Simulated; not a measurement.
Born–Oppenheimer molecular dynamics of CH₂ClNS (6 atoms, charge 0, multiplicity 1). It starts from a relaxed structure.

The calculation used RKS PBE-D4/def2-SVP.

```
ensemble                      : NVE (velocity Verlet)
time step                     : 0.25 fs
steps asked                   : 100
starting velocities drawn for : 1000 K
seed                          : 850905
```

First frame:

```xyz
6
Properties=species:S:1:pos:R:3
N 0.729 0.593 -0.640
C -0.160 -0.163 -0.157
S -0.487 -0.376 1.566
Cl -1.289 -1.188 -1.096
H 0.757 0.574 -1.669
H 0.492 0.495 1.949
```

**Question.** What does the run give?

**Answer.** All steps were run.

- steps done: 100
- time covered: 25 fs
- mean temperature over the second half: 324 K
- spread of the potential energy over the second half: 3.6 meV per atom
- mean potential energy of the second half above the start: 58.3 meV per atom

The conserved energy stayed within 0.023 meV per atom of its start (net change 0.012 meV per atom), so the integration is sound. A run of 0.025 ps of so small a system gives no equilibrium averages.

**Question.** What happens to the structure?

**Answer.** The same pairs are bonded in the first frame and the last. Pairs count as bonded within 1.25 times the sum of covalent radii (0.12 Å more for H–H). The details hang on the random start.

**Question.** How do temperature and energy run in time?

**Answer.** 
| time (fs) | T (K) | potential energy less start (eV) | conserved less start (meV/atom) |
| --- | --- | --- | --- |
| 0.0 | 1000 | 0.000 | 0.00 |
| 1.2 | 973 | 0.014 | 0.01 |
| 2.5 | 925 | 0.039 | 0.02 |
| 3.8 | 873 | 0.066 | 0.01 |
| 5.0 | 787 | 0.110 | 0.01 |
| 6.2 | 679 | 0.166 | 0.02 |
| 7.5 | 596 | 0.209 | 0.02 |
| 8.8 | 550 | 0.233 | 0.01 |
| 10.0 | 506 | 0.256 | 0.01 |
| 11.2 | 446 | 0.287 | 0.02 |
| 12.5 | 401 | 0.310 | 0.02 |
| 13.8 | 378 | 0.322 | 0.01 |
| 15.0 | 352 | 0.335 | 0.02 |
| 16.2 | 333 | 0.345 | 0.02 |
| 17.5 | 337 | 0.343 | 0.02 |
| 18.8 | 346 | 0.338 | 0.01 |
| 20.0 | 327 | 0.348 | 0.01 |
| 21.2 | 294 | 0.365 | 0.02 |
| 22.5 | 282 | 0.371 | 0.02 |
| 23.8 | 272 | 0.376 | 0.01 |
| 25.0 | 230 | 0.398 | 0.01 |

Time of the run: 100 s on 1 thread of Arm Neoverse V2, on a shared host, peak memory 0.1 GiB.
